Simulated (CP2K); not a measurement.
# HNCO (isocyanic acid) at MP2/def2-TZVPP

What is the energy change on altering one bond length of HNCO (isocyanic acid) at MP2/def2-TZVPP? 

Program for the calculation: CP2K 2026.2.

### 1 The system as given

The species is HNCO (4 atoms), meant as a singlet with charge 0. As SMILES, `N=C=O`. The coordinates come from a PBE0-D4/def2-TZVP relaxation.

Bond lengths: N1–C2 1.208 Å, C2–O3 1.161 Å, N1–H4 1.004 Å. Angles: N1–C2–O3 173.0°, C2–N1–H4 125.4°.

### 2 The energy at MP2/def2-TZVPP

Input file job.inp:

```
&GLOBAL
  PROJECT_NAME job
  RUN_TYPE ENERGY
  PRINT_LEVEL MEDIUM
&END GLOBAL

&FORCE_EVAL
  METHOD QUICKSTEP
  &DFT
    BASIS_SET_FILE_NAME ./def2_tzvpp.basis
    POTENTIAL_FILE_NAME POTENTIAL
    CHARGE 0
    MULTIPLICITY 1
    ! Quickstep
    &QS
      METHOD GAPW
      EPS_DEFAULT 1.0E-10
    &END QS
    ! plane-wave cutoff in Ry
    &MGRID
      CUTOFF 280
      REL_CUTOFF 50
      NGRIDS 4
    &END MGRID
    &POISSON
      PERIODIC NONE
      POISSON_SOLVER MULTIPOLE
    &END POISSON
    ! self-consistent field
    &SCF
      SCF_GUESS ATOMIC
      EPS_SCF 1.0E-07
      MAX_SCF 100
      ADDED_MOS 5
      &DIAGONALIZATION
        ALGORITHM STANDARD
      &END DIAGONALIZATION
      &MIXING
        METHOD DIRECT_P_MIXING
        ALPHA 0.4
      &END MIXING
    &END SCF
    ! functional
    &XC
      &XC_FUNCTIONAL NONE
      &END XC_FUNCTIONAL
      ! exact exchange
      &HF
        FRACTION 1
        &SCREENING
          EPS_SCHWARZ 1.0E-10
          SCREEN_ON_INITIAL_P F
        &END SCREENING
        &INTERACTION_POTENTIAL
          POTENTIAL_TYPE COULOMB
        &END INTERACTION_POTENTIAL
        &MEMORY
          MAX_MEMORY 1050
        &END MEMORY
      &END HF
      ! correlation from orbitals
      &WF_CORRELATION
        &MP2
          METHOD DIRECT_CANONICAL
        &END MP2
        MEMORY 900
      &END WF_CORRELATION
    &END XC
    ! extra output
    &PRINT
      &MOMENTS
        PERIODIC F
        REFERENCE COM
        MAX_MOMENT 1
      &END MOMENTS
      &MO ON
        ENERGIES T
        OCCUPATION_NUMBERS T
        NDIGITS 6
        &EACH
          QS_SCF 0
        &END EACH
        ADD_LAST NUMERIC
      &END MO
      &LOWDIN ON
      &END LOWDIN
      &HIRSHFELD OFF
      &END HIRSHFELD
    &END PRINT
  &END DFT
  ! atoms, cell and kinds
  &SUBSYS
    &CELL
      ABC [angstrom] 9.9 8.1 7.8
      PERIODIC NONE
    &END CELL
    &COORD
      SCALED T
      N    0.55317172   0.43755556   0.44833333
      C    0.45546465   0.50565432   0.50846154
      O    0.35450505   0.56545679   0.55166667
      H    0.64549495   0.43454321   0.50158974
    &END COORD
    &KIND N
      BASIS_SET def2-TZVPP
      POTENTIAL ALL
      LEBEDEV_GRID 194
      RADIAL_GRID 100
    &END KIND
    &KIND C
      BASIS_SET def2-TZVPP
      POTENTIAL ALL
      LEBEDEV_GRID 194
      RADIAL_GRID 100
    &END KIND
    &KIND O
      BASIS_SET def2-TZVPP
      POTENTIAL ALL
      LEBEDEV_GRID 194
      RADIAL_GRID 100
    &END KIND
    &KIND H
      BASIS_SET def2-TZVPP
      POTENTIAL ALL
      LEBEDEV_GRID 194
      RADIAL_GRID 100
    &END KIND
  &END SUBSYS
&END FORCE_EVAL
```

Command:

```bash
$ OMP_NUM_THREADS=1 cp2k.psmp job.inp > job.out
```

What it wrote:

```text
CP2K| version string:                                       CP2K version 2026.2
[...]
 GLOBAL| Method name                                                        CP2K
[...]
 GLOBAL| Run type                                                         ENERGY
[...]
 DFT| Spin restricted Kohn-Sham (RKS) calculation                            RKS
 DFT| Multiplicity                                                             1
[...]
 DFT| Charge                                                                   0
[...]
 QS| Method:                                                                GAPW
[...]
 QS| Density cutoff [a.u.]:                                                140.0
[...]
 QS| Relative density cutoff [a.u.]:                                        25.0
[...]
                             - Atoms:                                          4
[...]
                             - Spherical basis functions:                    107
[...]
 Number of electrons:                                                         22
[...]
     1 P_Mix/Diag. 0.40E+00    6.4     0.42683405      -168.5723101370 -1.69E+02
[...]
    21 DIIS/Diag.  0.24E-06    0.4     0.00000009      -167.8376003538 -1.42E-13
  *** SCF run converged in    21 steps ***
[...]
  Overlap energy of the core charge distribution:               0.00001528126169
  Self energy of the core charge distribution:               -151.23291754897375
  Core Hamiltonian energy:                                    -20.91372848840722
  Hartree energy:                                              47.24809984300685
  Exchange-correlation energy:                                  0.00000000000000
  Hartree-Fock Exchange energy:                               -20.36834065008122
[...]
                     Mulliken Population Analysis
 #  Atom  Element  Kind  Atomic population                           Net charge
       1     N        1          7.483644                             -0.483644
       2     C        2          5.394378                              0.605622
       3     O        3          8.357803                             -0.357803
       4     H        4          0.764175                              0.235825
 # Total charge                             22.000000                  0.000000
[...]
  Dipole moment [Debye]
    X=  0.2190305E+01 Y= -0.2086988E+00 Z=  0.7423108E+00  Total=      2.3220715
[...]
 ENERGY| Total FORCE_EVAL ( QS ) energy [hartree]           -168.468624987987425
[...]
```

Run time: 18 s. Hardware: 1 thread of Arm Neoverse V2, shared host; peak memory 0.46 GiB.

### 3 The distorted shape

Input file mol.inp:

```
&GLOBAL
 PROJECT mol
 RUN_TYPE ENERGY
 PRINT_LEVEL MEDIUM
&END

&FORCE_EVAL
 METHOD Quickstep
 &DFT
  BASIS_SET_FILE_NAME ./def2_tzvpp.basis
  POTENTIAL_FILE_NAME POTENTIAL
  &QS
   METHOD GAPW
   EPS_DEFAULT 1.0E-10
  &END
  &MGRID
   CUTOFF 280
   REL_CUTOFF 50
   NGRIDS 4
  &END
  &POISSON
   PERIODIC NONE
   POISSON_SOLVER MULTIPOLE
  &END
  &SCF
   SCF_GUESS ATOMIC
   EPS_SCF 1.0E-07
   MAX_SCF 80
   ADDED_MOS 5
   &DIAGONALIZATION
    ALGORITHM STANDARD
   &END
   &MIXING
    METHOD DIRECT_P_MIXING
    ALPHA 0.4
   &END
  &END
  &XC
   &XC_FUNCTIONAL NONE
   &END
   &HF
    FRACTION 1
    &SCREENING
     EPS_SCHWARZ 1.0E-10
    &END
    &MEMORY
     MAX_MEMORY 1050
    &END
   &END
   &WF_CORRELATION
    &MP2
     METHOD DIRECT_CANONICAL
    &END
    MEMORY 900
   &END
  &END
  &PRINT
   &MOMENTS
    PERIODIC F
    REFERENCE COM
    MAX_MOMENT 1
   &END
   &MO ON
    ENERGIES T
    OCCUPATION_NUMBERS T
    NDIGITS 6
    &EACH
     QS_SCF 0
    &END
    ADD_LAST NUMERIC
   &END
   &LOWDIN ON
   &END
   &HIRSHFELD OFF
   &END
   &MO_MOLDEN ON
    NDIGITS 8
   &END
  &END
 &END
 &SUBSYS
  &CELL
   ABC 11 8.1 7.9
   PERIODIC NONE
  &END
  &COORD
   UNIT bohr
   N     -1.1183683    -0.6831738    -1.7406022
   C     -2.9463003     0.3591991    -0.8543206
   O     -4.8350816     1.2745825    -0.2174829
   H      2.6815214    -0.7846143    -0.0136060
  &END
  &TOPOLOGY
   &CENTER_COORDINATES
   &END
  &END
  &KIND N
   BASIS_SET def2-TZVPP
   POTENTIAL ALL
   LEBEDEV_GRID 194
   RADIAL_GRID 100
  &END
  &KIND C
   BASIS_SET def2-TZVPP
   POTENTIAL ALL
   LEBEDEV_GRID 194
   RADIAL_GRID 100
  &END
  &KIND O
   BASIS_SET def2-TZVPP
   POTENTIAL ALL
   LEBEDEV_GRID 194
   RADIAL_GRID 100
  &END
  &KIND H
   BASIS_SET def2-TZVPP
   POTENTIAL ALL
   LEBEDEV_GRID 194
   RADIAL_GRID 100
  &END
 &END
&END
```

Command:

```bash
$ OMP_NUM_THREADS=1 cp2k.psmp -i mol.inp -o mol.out
```

What it wrote:

```text
CP2K| version string:                                       CP2K version 2026.2
[...]
 GLOBAL| Method name                                                        CP2K
[...]
 GLOBAL| Run type                                                         ENERGY
[...]
 DFT| Spin restricted Kohn-Sham (RKS) calculation                            RKS
 DFT| Multiplicity                                                             1
[...]
 DFT| Charge                                                                   0
[...]
 QS| Method:                                                                GAPW
[...]
 QS| Density cutoff [a.u.]:                                                140.0
[...]
 QS| Relative density cutoff [a.u.]:                                        25.0
[...]
                             - Atoms:                                          4
[...]
                             - Spherical basis functions:                    107
[...]
 Number of electrons:                                                         22
[...]
     1 P_Mix/Diag. 0.40E+00    6.3     0.39282167      -168.1229134781 -1.68E+02
[...]
    24 DIIS/Diag.  0.17E-06    0.4     0.00000009      -167.6015940328 -3.41E-13
  *** SCF run converged in    24 steps ***
[...]
  Overlap energy of the core charge distribution:               0.00001503205135
  Self energy of the core charge distribution:               -151.23291754897375
  Core Hamiltonian energy:                                    -21.38920660763528
  Hartree energy:                                              47.73306762066375
  Exchange-correlation energy:                                  0.00000000000000
  Hartree-Fock Exchange energy:                               -20.10590268430006
[...]
                     Mulliken Population Analysis
 #  Atom  Element  Kind  Atomic population                           Net charge
       1     N        1          7.525342                             -0.525342
       2     C        2          5.408523                              0.591477
       3     O        3          8.349043                             -0.349043
       4     H        4          0.717092                              0.282908
 # Total charge                             22.000000                 -0.000000
[...]
  Dipole moment [Debye]
    X=  0.3235648E+01 Y= -0.2296594E+00 Z=  0.1231192E+01  Total=      3.4695819
[...]
 ENERGY| Total FORCE_EVAL ( QS ) energy [hartree]           -168.268476434281354
[...]
```

Wall time 19 s (1 thread of Arm Neoverse V2, shared host); peak memory 0.49 GiB.

### 4 Results

At MP2/def2-TZVPP:

| quantity | value |
| --- | --- |
| first shape: total energy | -168.46862 Eh |
| first shape: dipole moment (of the density that the program reports) | 2.32 D |
| first shape: HOMO energy (Hartree–Fock orbitals) | -12.33 eV |
| first shape: LUMO energy (Hartree–Fock orbitals) | 3.36 eV |
| first shape: HOMO–LUMO gap (Hartree–Fock orbitals) | 15.69 eV |
| first shape: correlation energy | -631.0 mEh |
| distorted shape: total energy | -168.26848 Eh |
| distorted shape: dipole moment (of the density that the program reports) | 3.47 D |
| distorted shape: HOMO energy (Hartree–Fock orbitals) | -10.93 eV |
| distorted shape: LUMO energy (Hartree–Fock orbitals) | -2.90 eV |
| distorted shape: HOMO–LUMO gap (Hartree–Fock orbitals) | 8.04 eV |
| distorted shape: correlation energy | -666.9 mEh |
| energy change with the N1–H4 bond stretched from 1.004 to 2.209 Å | 5.446 eV |

What this shows: One bond (distorted shape) is far stretched, which a spin-restricted single reference describes badly; perturbation theory on it can break down and give far too much correlation. With the N1–H4 bond stretched from 1.004 to 2.209 Å the energy rises by 5.45 eV (126 kcal/mol). The first shape isn't relaxed at this level, so the change isn't measured from a minimum. A restricted reference can't describe the breaking bond well at this length.
